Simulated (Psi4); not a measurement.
**BNH3Cl (SMILES NBCl): CAM-B3LYP/aug-cc-pVDZ**

What is the vertical electron affinity of BNH3Cl at CAM-B3LYP/aug-cc-pVDZ? 

The results are computed with Psi4 1.11.

### Step 1. The structure to begin with

BNH3Cl has 6 atoms, charge 0, and is taken as a singlet. SMILES: `NBCl`. The shape is that of a PBE0-D4/def2-TZVP optimisation.

Bond lengths: N1–B2 1.383 Å, B2–Cl3 1.768 Å, N1–H4 1.005 Å, N1–H5 1.006 Å, B2–H6 1.191 Å. Angles: N1–B2–Cl3 119.7°, N1–B2–H6 121.5°, Cl3–B2–H6 118.8°, B2–N1–H4 122.2°, B2–N1–H5 123.2°, H4–N1–H5 114.7°.

### Step 2. A single-point energy at CAM-B3LYP/aug-cc-pVDZ

Contents of input.in:

```
memory 2200 MB

molecule mol {
  0 1
  N     -0.74757565    -0.01473986    -1.24343979
  B      0.69844278    -0.30027748     0.91406053
  Cl     1.00136587     2.24745128     3.05379742
  H     -0.96716183    -1.41597179    -2.50691068
  H     -1.66031337     1.59587371    -1.67845474
  H      1.75517762    -2.23346731     1.37401987
  units au
  symmetry c1
  no_reorient
  no_com
}

set {
  basis                aug-cc-pVDZ
  reference            rks
  puream               true
  e_convergence        1e-09
  d_convergence        1e-08
  scf_type             pk
  dft_radial_points    99
  dft_spherical_points 590
}

result, w = energy('cam-b3lyp', return_wfn=True)
oeprop(w, 'DIPOLE', 'QUADRUPOLE', 'MAYER_INDICES')
print_variables()
```

Command:

```sh
$ psi4 -n 1 input.in input.out
```

input.out, cut to the lines that bear on the results:

```text
[...]
  Running in c1 symmetry.
[...]
  Nuclear repulsion =   85.398153575896458
[...]
  Multiplicity = 1
[...]
  Nalpha       = 16
  Nbeta        = 16
[...]
    Number of basis functions: 100
[...]
   @RKS iter   1:  -541.44521579622119   -3.30418e-01   7.31771e-03 ADIIS/DIIS
[...]
   @RKS iter  11:  -541.68127796349575   -1.17097e-11   8.24473e-09 DIIS
[...]
    Orbital Energies [Eh]
    ---------------------
    Doubly Occupied:
       1A   -101.603091     2A    -14.420619     3A     -9.522745
       4A     -7.283535     5A     -7.278426     6A     -7.277126
       7A     -6.872609     8A     -0.977491     9A     -0.903511
      10A     -0.615236    11A     -0.602753    12A     -0.503542
      13A     -0.437974    14A     -0.422617    15A     -0.368896
      16A     -0.361640
[...]
  @RKS Final Energy:  -541.68127796349575
   => Energetics <=
    Nuclear Repulsion Energy =             85.3981535758964583
    One-Electron Energy =                -914.3235091501854868
    Two-Electron Energy =                 317.6221441145702329
    DFT Exchange-Correlation Energy =     -30.3780665037769424
    Empirical Dispersion Energy =           0.0000000000000000
    VV10 Nonlocal Energy =                  0.0000000000000000
    Total Energy =                       -541.6812779634957451
[...]
 Multipole Moments:
 ------------------------------------------------------------------------------------
     Multipole            Electronic (a.u.)      Nuclear  (a.u.)        Total (a.u.)
 ------------------------------------------------------------------------------------
 L = 1.  Multiply by 2.5417464519 to convert [e a0] to [Debye]
 Dipole X            :        -14.8513247           14.4101066           -0.4412181
 Dipole Y            :        -34.8598317           34.5485399           -0.3112917
 Dipole Z            :        -45.8855432           44.9694347           -0.9161084
 Magnitude           :                                                    1.0634052
 L = 2.  Multiply by 1.3450342976 to convert [e a0^2] to [Debye ang]
 Quadrupole XX       :        -49.5836421           30.1703593          -19.4132828
 Quadrupole XY       :        -32.7594707           32.0870496           -0.6724211
[...]
```

Wall time 28 s (1 thread of AMD EPYC 7R43 (Zen 3), shared host); peak memory 1.1 GiB.

### Step 3. The doublet anion: energy and forces at UCAM-B3LYP/aug-cc-pVDZ

Contents of bclh3n.json:

```json
{
  "schema_name": "qcschema_input",
  "schema_version": 1,
  "molecule": {
    "schema_name": "qcschema_molecule",
    "schema_version": 2,
    "symbols": ["N", "B", "Cl", "H", "H", "H"],
    "geometry": [-0.74757565, -0.01473986, -1.24343979, 0.69844278, -0.30027748, 0.91406053, 1.00136587, 2.24745128, 3.05379742, -0.96716183, -1.41597179, -2.50691068, -1.66031337, 1.59587371, -1.67845474, 1.75517762, -2.23346731, 1.37401987],
    "molecular_charge": -1,
    "molecular_multiplicity": 2,
    "fix_symmetry": "c1",
    "fix_com": true,
    "fix_orientation": true
  },
  "driver": "gradient",
  "model": {
    "method": "cam-b3lyp",
    "basis": "aug-cc-pVDZ"
  },
  "keywords": {
    "reference": "uks",
    "puream": true,
    "e_convergence": 1e-09,
    "d_convergence": 1e-08,
    "scf_type": "pk",
    "dft_radial_points": 99,
    "dft_spherical_points": 590,
    "maxiter": 100,
    "scf_properties": ["MAYER_INDICES", "DIPOLE", "MULLIKEN_CHARGES"]
  }
}
```

Command:

```sh
$ psi4 --qcschema bclh3n.json -n 1 --memory 2200MB
```

stdout, cut to the lines that bear on the results:

```text
[...]
  Running in c1 symmetry.
[...]
  Nuclear repulsion =   85.398153575896458
[...]
  Multiplicity = 2
[...]
  Nalpha       = 17
  Nbeta        = 16
[...]
    Number of basis functions: 100
[...]
   @UKS iter   1:  -541.17990051185882   -6.51030e-02   9.04178e-03 DIIS/ADIIS
[...]
   @UKS iter  36:  -541.63610713663388    1.11413e-11   7.74285e-09 DIIS
[...]
   @S^2 Observed:                7.503010364E-01
[...]
  @UKS Final Energy:  -541.63610713663388
   => Energetics <=
    Nuclear Repulsion Energy =             85.3981535758964583
    One-Electron Energy =                -918.5961312524668756
    Two-Electron Energy =                 321.9871161909588295
    DFT Exchange-Correlation Energy =     -30.4252456510223368
    Empirical Dispersion Energy =           0.0000000000000000
    VV10 Nonlocal Energy =                  0.0000000000000000
    Total Energy =                       -541.6361071366338820
  UHF NO Occupations:
  HONO-2 :   15  A 1.9999621
  HONO-1 :   16  A 1.9999137
[...]
 Multipole Moments:
 ------------------------------------------------------------------------------------
     Multipole            Electronic (a.u.)      Nuclear  (a.u.)        Total (a.u.)
 ------------------------------------------------------------------------------------
 L = 1.  Multiply by 2.5417464519 to convert [e a0] to [Debye]
 Dipole X            :        -15.8957907           14.4101066           -1.4856842
 Dipole Y            :        -33.7254720           34.5485399            0.8230680
 Dipole Z            :        -46.8316960           44.9694347           -1.8622613
 Magnitude           :                                                    2.5204594
[...]
  -Total Gradient:
     Atom            X                  Y                   Z
    ------   -----------------  -----------------  -----------------
       1        0.006107224230    -0.004462807493     0.007008972981
       2       -0.005428225662     0.014488593527     0.000571968081
       3       -0.000229429299    -0.011233547645    -0.007636779247
       4       -0.000534596755     0.002365532161     0.000666574605
       5        0.000962501264    -0.002168079545     0.000149754671
       6       -0.000884277242     0.001006342866    -0.000771806554
[...]
```

The result, in JSON:

```text
{
 "driver": "gradient",
 "model": {
  "method": "cam-b3lyp",
  "basis": "aug-cc-pVDZ"
 },
 "success": true,
 "return_result": [0.006107224229585179, -0.004462807492982172, 0.007008972981080929, -0.005428225662370688, 0.014488593527280352, 0.0005719680809758987, -0.00022942929921097865, -0.01123354764534562, -0.007636779247117628, -0.0005345967552839968, 0.0023655321605629276, 0.0006665746051307819, 0.0009625012638304065, -0.0021680795454138146, 0.00014975467131209813, -0.0008842772415864897, 0.001006342866192833, -0.000771806553570769],
 "properties": {
  "calcinfo_nbasis": 100,
  "calcinfo_nmo": 100,
  "calcinfo_nalpha": 17,
  "calcinfo_nbeta": 16,
  "calcinfo_natom": 6,
  "nuclear_repulsion_energy": 85.39815357589646,
  "return_energy": -541.6361071366339,
  "return_gradient": [0.006107224229585179, -0.004462807492982172, 0.007008972981080929, -0.005428225662370688, 0.014488593527280352, 0.0005719680809758987, -0.00022942929921097865, -0.01123354764534562, -0.007636779247117628, -0.0005345967552839968, 0.0023655321605629276, 0.0006665746051307819, 0.0009625012638304065, -0.0021680795454138146, 0.00014975467131209813, -0.0008842772415864897, 0.001006342866192833, -0.000771806553570769],
  "scf_one_electron_energy": -918.5961312524669,
  "scf_two_electron_energy": 321.98711619095883,
  "scf_xc_energy": -30.425245651022337,
  "scf_dipole_moment": [-1.485684179256145, 0.8230679804499559, -1.8622612579122801],
  "scf_total_energy": -541.6361071366339,
  "scf_total_gradient": [0.006107224229585179, -0.004462807492982172, 0.007008972981080929, -0.005428225662370688, 0.014488593527280352, 0.0005719680809758987, -0.00022942929921097865, -0.01123354764534562, -0.007636779247117628, -0.0005345967552839968, 0.0023655321605629276, 0.0006665746051307819, 0.0009625012638304065, -0.0021680795454138146, 0.00014975467131209813, -0.0008842772415864897, 0.001006342866192833, -0.000771806553570769],
  "scf_iterations": 36
 }
}
```

Wall time 2.3 min (1 thread of AMD EPYC 7R43 (Zen 3), shared host); peak memory 1.1 GiB.

### Step 4. What came out

At CAM-B3LYP/aug-cc-pVDZ:

| quantity | value |
| --- | --- |
| singlet BNH3Cl: total energy | -541.68128 Eh |
| singlet BNH3Cl: dipole moment | 2.70 D |
| singlet BNH3Cl: HOMO energy | -9.84 eV |
| singlet BNH3Cl: LUMO energy | 0.19 eV |
| singlet BNH3Cl: HOMO–LUMO gap | 10.03 eV |
| doublet anion: total energy | -541.63611 Eh |
| doublet anion: HOMO energy (highest over α and β) | 1.67 eV |
| doublet anion: LUMO energy (lowest over α and β) | 2.77 eV |
| doublet anion: ⟨S²⟩ | 0.750 |
| doublet anion: largest force on an atom | 0.796 eV/Å |
| vertical electron affinity (to the doublet anion) | -1.229 eV |

The anion lies 1.23 eV (28 kcal/mol) above the neutral: the electron isn't bound at this level, and such a value depends on the basis. With no_com the log's rotational constants are taken about the origin, not the centre of mass, so they aren't the molecule's. Mulliken charges (doublet anion) run from -1.83 on B2 to +0.59 on H6; in a basis this large or diffuse they mean little. The HOMO (doublet anion) lies at positive energy, 1.67 eV, from the functional's self-interaction, a short basis or an electron that isn't bound; only total energies against the neutral tell.
